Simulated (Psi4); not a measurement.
# [NO2]+ (SMILES O=[N+]=O): CCSD(T)/6-311+G(d,p) (sweep point 7)

What is the vertical electron affinity of [NO2]+ at CCSD(T)/6-311+G** (sweep point 7)? 

Program for the calculation: Psi4 1.11.

### 1 The structure to begin with

[NO2]+: 3 atoms, total charge +1, spin state singlet. As SMILES, `O=[N+]=O`. The shape is that of a GFN2-xTB optimisation.

Bond lengths: O1–N2 1.091 Å, N2–O3 1.091 Å. Angles: O1–N2–O3 180.0°.

### 2 The energy at CCSD(T)/6-311+G(d,p) (sweep point 7)

input.dat

```
memory 1600 mb

molecule m {
  1 1
  O     -0.563200     0.911190    -0.206000
  N     -0.000010    -0.000010     0.000000
  O      0.563210    -0.911180     0.206000
  symmetry c1
}

set basis 6-311+G**
set puream true
set scf_type pk
set num_frozen_docc 3

energy('ccsd(t)')
```

Command:

```
psi4 input.dat output.dat -n 1
```

output.dat:

```text
[...]
  Running in c1 symmetry.
[...]
  Nuclear repulsion =   69.856929363039370
[...]
  Multiplicity = 1
[...]
  Nalpha       = 11
  Nbeta        = 11
[...]
    Number of basis functions: 66
[...]
   @RHF iter   1:  -203.60143782610174    4.50175e-01   9.19326e-03 ADIIS/DIIS
[...]
   @RHF iter  10:  -203.74064450195638   -3.67777e-11   4.36363e-09 DIIS
[...]
    Orbital Energies [Eh]
    ---------------------
    Doubly Occupied:
       1A    -21.106347     2A    -21.106267     3A    -16.312141
       4A     -2.145555     5A     -2.004751     6A     -1.263793
       7A     -1.220075     8A     -1.220075     9A     -1.184789
      10A     -0.927578    11A     -0.927578
[...]
  @RHF Final Energy:  -203.74064450195638
   => Energetics <=
    Nuclear Repulsion Energy =             69.8569293630393702
    One-Electron Energy =                -408.3572526700603476
    Two-Electron Energy =                 134.7596788050645671
    Total Energy =                       -203.7406445019563819
[...]
 Multipole Moments:
 ------------------------------------------------------------------------------------
     Multipole            Electronic (a.u.)      Nuclear  (a.u.)        Total (a.u.)
 ------------------------------------------------------------------------------------
 L = 1.  Multiply by 2.5417464519 to convert [e a0] to [Debye]
 Dipole X            :         -0.0000200            0.0000001           -0.0000199
 Dipole Y            :          0.0000009           -0.0000000            0.0000009
 Dipole Z            :         -0.0000286            0.0000000           -0.0000285
 Magnitude           :                                                    0.0000348
[...]
      * MP2 total energy                      = -204.333883865836839
[...]
      * CCSD total energy                     = -204.305251396260559
[...]
      * CCSD(T) total energy                  = -204.336738864375434
[...]
```

It took 5.1 s on 1 thread of Intel Xeon 6975P-C (Granite Rapids), shared host; peak memory 0.34 GiB.

### 3 Doublet neutral NO2 at the same level

input.inp

```
memory 1600 mb

molecule system {
  0 2
  O     -0.563200     0.911190    -0.206000
  N     -0.000010    -0.000010     0.000000
  O      0.563210    -0.911180     0.206000
  symmetry c1
}

set basis 6-311+G**
set reference uhf
set puream true
set scf_type pk
set num_frozen_docc 3
set maxiter 150

e, wfn = energy('ccsd(t)', return_wfn=True)
```

Command:

```
psi4 -n 1 input.inp input.out
```

input.out:

```text
[...]
  Running in c1 symmetry.
[...]
  Nuclear repulsion =   69.856929363039370
[...]
  Multiplicity = 2
[...]
  Nalpha       = 12
  Nbeta        = 11
[...]
    Number of basis functions: 66
[...]
   @UHF iter   1:  -203.93783687224396    1.13776e-01   6.67596e-03 DIIS/ADIIS
[...]
   @UHF iter  14:  -204.00616345428654   -7.38964e-13   3.90458e-09 DIIS
[...]
   @S^2 Observed:                7.632185557E-01
[...]
    Orbital Energies [Eh]
    ---------------------
    Alpha Occupied:
       1A    -20.675794     2A    -20.675741     3A    -15.816489
       4A     -1.750276     5A     -1.596923     6A     -0.921217
       7A     -0.913417     8A     -0.825401     9A     -0.808025
      10A     -0.656700    11A     -0.548500    12A     -0.319457
    Alpha Virtual:
      13A      0.077639    14A      0.133108    15A      0.147533
      16A      0.151086    17A      0.161209    18A      0.253586
      19A      0.272832    20A      0.273551    21A      0.323161
      22A      0.327123    23A      0.360683    24A      0.372744
      25A      0.471174    26A      0.533392    27A      0.852363
[...]
  @UHF Final Energy:  -204.00616345428654
   => Energetics <=
    Nuclear Repulsion Energy =             69.8569293630393702
    One-Electron Energy =                -417.5347234598786486
    Two-Electron Energy =                 143.6716306425527705
    Total Energy =                       -204.0061634542865363
  UHF NO Occupations:
  HONO-2 :   10  A 1.9980237
  HONO-1 :   11  A 1.9978523
[...]
 Multipole Moments:
 ------------------------------------------------------------------------------------
     Multipole            Electronic (a.u.)      Nuclear  (a.u.)        Total (a.u.)
 ------------------------------------------------------------------------------------
 L = 1.  Multiply by 2.5417464519 to convert [e a0] to [Debye]
 Dipole X            :         -0.0000008            0.0000001           -0.0000007
 Dipole Y            :          0.0000002           -0.0000000            0.0000002
 Dipole Z            :         -0.0000276            0.0000000           -0.0000276
 Magnitude           :                                                    0.0000276
[...]
      * MP2 total energy                      = -204.545189322102232
[...]
      * CCSD total energy                     = -204.543699039904112
[...]
      * CCSD(T) total energy                     = -204.565443920893841
[...]
```

It took 17 s on 1 thread of Intel Xeon 6975P-C (Granite Rapids), shared host; peak memory 0.35 GiB.

### 4 Summary of results

At CCSD(T)/6-311+G** (sweep point 7), 3 core orbitals frozen:

| quantity | value |
| --- | --- |
| singlet [NO2]+: total energy | -204.33674 Eh |
| singlet [NO2]+: HOMO energy (Hartree–Fock orbitals) | -25.24 eV |
| singlet [NO2]+: LUMO energy (Hartree–Fock orbitals) | -5.82 eV |
| singlet [NO2]+: HOMO–LUMO gap (Hartree–Fock orbitals) | 19.42 eV |
| singlet [NO2]+: correlation energy (3 core orbitals frozen) | -596.1 mEh |
| singlet [NO2]+: (T) correction | -31.49 mEh |
| singlet [NO2]+: T1 diagnostic | 0.020 |
| doublet neutral NO2: total energy | -204.56544 Eh |
| doublet neutral NO2: HOMO energy (Hartree–Fock orbitals) (highest over α and β) | -8.69 eV |
| doublet neutral NO2: LUMO energy (Hartree–Fock orbitals) (lowest over α and β) | 2.11 eV |
| doublet neutral NO2: correlation energy (3 core orbitals frozen) | -559.3 mEh |
| doublet neutral NO2: (T) correction | -21.74 mEh |
| doublet neutral NO2: ⟨S²⟩ of the reference determinant | 0.763 |
| doublet neutral NO2: T1 diagnostic | 0.025 |
| vertical electron affinity (to the doublet neutral) | 6.223 eV |

**Reading.** At fixed nuclei the extra electron is bound by 6.22 eV (600 kJ/mol). The triples (singlet [NO2]+) make up 5.3 % of the correlation energy. The triples (doublet neutral NO2) make up 3.9 % of the correlation energy.
